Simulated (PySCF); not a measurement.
Consider `N#CCC=O` (C3H3NO). Atom numbers as in the mapped SMILES `[N:1]#[C:2][CH2:3][CH:4]=[O:5]`.

These are calculated values, PBE0-D3(BJ)/def2-TZVP in PySCF (grid level 2) at geometries from PBE0-D3(BJ)/def2-SVP. Zero-point and thermal terms (298.15 K, 1 bar) come from unscaled PBE0-D3(BJ)/def2-SVP harmonic frequencies, with soft modes damped to free rotors in the entropy.

Task: Rank these bonds by dissociation enthalpy, weakest first.
A. C4–H
B. C3–H
C. C3–C4

Result: C (298 kJ/mol), B (347 kJ/mol), A (367 kJ/mol).

Task: For C3–H, what are ΔE (electronic) and ΔG(298 K) of the homolysis?

Result: ΔE = 375 and ΔG = 313 kJ/mol, beside ΔH = 347 kJ/mol. The radicals are `N#C[CH]C=O` and H•.

Known limits: radicals beside a multiple bond are drawn in one resonance form, and their spin spreads.

---

Consider `NO` (H3NO). Numbering: `[NH2:1][OH:2]`

Level of theory: ωB97X-D3(BJ)/ma-def2-TZVP single points in PySCF, grid level 2; every species was optimised with PBE0-D3(BJ)/ma-def2-SVP. Zero-point and thermal terms (298.15 K, 1 bar) come from unscaled PBE0-D3(BJ)/ma-def2-SVP harmonic frequencies, with soft modes damped to free rotors in the entropy.

Rank these of its positions by gas-phase deprotonation enthalpy, most acidic first.
A. O2 (hydroxyl oxygen)
B. N1 (amine nitrogen)

A (1619 kJ/mol), B (1670 kJ/mol).

For O2 (hydroxyl oxygen), what are ΔE (electronic) and ΔG(298 K) of the loss of the proton?

ΔE = 1654 and ΔG = 1589 kJ/mol, beside ΔH = 1619 kJ/mol. The product is `N[O-]`.

---

Consider `O=CO` (CH2O2). Atom numbers as in the mapped SMILES `[O:1]=[CH:2][OH:3]`.

Energies: B3LYP-D3(BJ)/ma-def2-TZVP (PySCF, density fitting, integration grid level 2) on PBE0-D3(BJ)/ma-def2-SVP structures. The prefix ma- adds one diffuse s and one diffuse p function on all atoms but H. Thermal corrections: PBE0-D3(BJ)/ma-def2-SVP frequencies, unscaled, ideal gas at 298.15 K and 1 bar, quasi-RRHO entropy.

Q: Rank these of its positions by gas-phase deprotonation enthalpy, most acidic first.
A. C2 (carbonyl-type carbon)
B. O3 (acid OH oxygen)

A: B (1430 kJ/mol), A (1583 kJ/mol).

Q: For O3 (acid OH oxygen), what are ΔE (electronic) and ΔG(298 K) of the loss of the proton?

A: ΔE = 1460 and ΔG = 1400 kJ/mol, beside ΔH = 1430 kJ/mol. The product is `O=C[O-]`.

Cost: 3 timed runs behind this (inputs of 5 to 8 atoms) took 48 s to 13 min of wall time each, on one thread of various AMD EPYC and Intel Xeon processors. The hosts were shared, so the times are rough.
